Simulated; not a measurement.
Molecular dynamics of C₂H₃S, charge +1

Input file:

```yaml
crystal:
  periodic: [false, false, false]
  atoms:
    - { symbol: C, position_ang: [-0.669154, 0.017325, -0.846881] }
    - { symbol: C, position_ang: [0.155458, -0.205881, 0.159344] }
    - { symbol: S, position_ang: [1.179938, -0.677867, 1.371093] }
    - { symbol: H, position_ang: [-1.782186, 0.016977, -0.702975] }
    - { symbol: H, position_ang: [-0.286704, 0.240031, -1.878249] }
    - { symbol: H, position_ang: [1.402638, 0.609416, 1.897669] }
total_charge: 1
magnetization:
  spin_polarized: true
basis:
  gaussian: { orbitals: STO-3G }
hamiltonian:
  xc: blyp
  dispersion: d4
md:
  timestep: 0.5
  n_steps: 266
  ensemble: nvt_langevin
  temperature: 3000.0
  initial_velocities: maxwell_boltzmann
  seed: 993259
  friction: 0.02
  masses: [{ species: H, mass: 2.014 }]
```

Launched with:

```bash
$ dft run input.yaml --threads 1 --pin off --max-ram 2048MiB --backend cpu --events-out ev --progress --plain --runs-dir out
```

It starts from a relaxed structure.

Output, in part (step lines, the closing report, with atoms numbered from 0):

```
md step     0: t =     0.00 fs  T =  2500.0 K  F+E_penalty+E_count = -12802.19742987 eV  E_kin = 1.938900 eV  (26 SCF iters)
[... lines left out ...]
Total energy: -12800.05536015 eV, -470.3933582965 hartree
Atom 0 at    -0.459799    -0.163614    -0.336054 Å, force    -1.614602     3.024508     3.133148 eV/Å
Atom 1 at    -0.566648    -0.195534     1.021470 Å, force     1.635561     1.052524     2.407909 eV/Å
Atom 2 at     0.104249     0.037250     2.641616 Å, force    -3.190519    -0.361710    -0.401394 eV/Å
Atom 3 at    -0.827235    -0.996438    -0.797277 Å, force    -0.250261    -5.147200    -2.349568 eV/Å
Atom 4 at    -1.131088     0.562783    -0.873529 Å, force     0.933590     1.557841     0.104146 eV/Å
Atom 5 at    -1.193360     0.008498     3.725991 Å, force     2.486231    -0.125963    -2.894241 eV/Å
Dipole moment:    -0.370601    -0.013812     0.065738 e Å
```

The steps, from the saved trajectory:

```json
{"time (fs)": "0.0", "T (K)": "2500", "potential energy less start (eV)": "0.000"}
{"time (fs)": "4.0", "T (K)": "1508", "potential energy less start (eV)": "1.026"}
{"time (fs)": "8.0", "T (K)": "1325", "potential energy less start (eV)": "1.311"}
{"time (fs)": "12.0", "T (K)": "1845", "potential energy less start (eV)": "1.349"}
{"time (fs)": "16.0", "T (K)": "1112", "potential energy less start (eV)": "1.561"}
{"time (fs)": "20.0", "T (K)": "1828", "potential energy less start (eV)": "1.114"}
{"time (fs)": "24.0", "T (K)": "1717", "potential energy less start (eV)": "1.160"}
{"time (fs)": "28.0", "T (K)": "1657", "potential energy less start (eV)": "1.743"}
{"time (fs)": "32.0", "T (K)": "3140", "potential energy less start (eV)": "1.578"}
{"time (fs)": "36.0", "T (K)": "2747", "potential energy less start (eV)": "1.851"}
{"time (fs)": "40.0", "T (K)": "2590", "potential energy less start (eV)": "1.914"}
{"time (fs)": "44.0", "T (K)": "2817", "potential energy less start (eV)": "1.566"}
{"time (fs)": "48.0", "T (K)": "1988", "potential energy less start (eV)": "2.478"}
{"time (fs)": "52.0", "T (K)": "3924", "potential energy less start (eV)": "1.331"}
{"time (fs)": "56.0", "T (K)": "4151", "potential energy less start (eV)": "0.788"}
{"time (fs)": "60.0", "T (K)": "2448", "potential energy less start (eV)": "1.857"}
{"time (fs)": "64.0", "T (K)": "2900", "potential energy less start (eV)": "1.908"}
{"time (fs)": "68.0", "T (K)": "2641", "potential energy less start (eV)": "2.313"}
{"time (fs)": "72.0", "T (K)": "4530", "potential energy less start (eV)": "1.175"}
{"time (fs)": "76.0", "T (K)": "2973", "potential energy less start (eV)": "2.366"}
{"time (fs)": "80.0", "T (K)": "3615", "potential energy less start (eV)": "1.455"}
{"time (fs)": "84.0", "T (K)": "3448", "potential energy less start (eV)": "1.993"}
{"time (fs)": "88.0", "T (K)": "3985", "potential energy less start (eV)": "1.668"}
{"time (fs)": "92.0", "T (K)": "3532", "potential energy less start (eV)": "2.533"}
{"time (fs)": "96.0", "T (K)": "4324", "potential energy less start (eV)": "1.960"}
{"time (fs)": "100.0", "T (K)": "4927", "potential energy less start (eV)": "1.718"}
{"time (fs)": "104.0", "T (K)": "3997", "potential energy less start (eV)": "2.400"}
{"time (fs)": "108.0", "T (K)": "3886", "potential energy less start (eV)": "2.980"}
{"time (fs)": "112.0", "T (K)": "5890", "potential energy less start (eV)": "1.158"}
{"time (fs)": "116.0", "T (K)": "4856", "potential energy less start (eV)": "1.787"}
{"time (fs)": "120.0", "T (K)": "5313", "potential energy less start (eV)": "1.425"}
{"time (fs)": "124.0", "T (K)": "4870", "potential energy less start (eV)": "2.836"}
{"time (fs)": "128.0", "T (K)": "6736", "potential energy less start (eV)": "1.212"}
{"time (fs)": "132.0", "T (K)": "4201", "potential energy less start (eV)": "2.507"}
```

The run went to its last step. The mean temperature of the second half is 42 % above the set value. A run of 0.13 ps of so small a system gives no equilibrium averages. Limits of this set-up: minimal basis, the dipole of an ion depends on the origin.

The same pairs are bonded in the first frame and the last. Pairs count as bonded within 1.25 times the sum of covalent radii (0.12 Å more for H–H).

Last frame:

```xyz
6
Properties=species:S:1:pos:R:3
C -0.460 -0.164 -0.336
C -0.567 -0.196 1.022
S 0.104 0.037 2.642
H -0.827 -0.996 -0.797
H -1.131 0.563 -0.874
H -1.193 0.009 3.726
```

Run time: 4.7 min on 1 thread of Arm Neoverse V1, with other jobs on the host, peak memory 0.18 GiB.
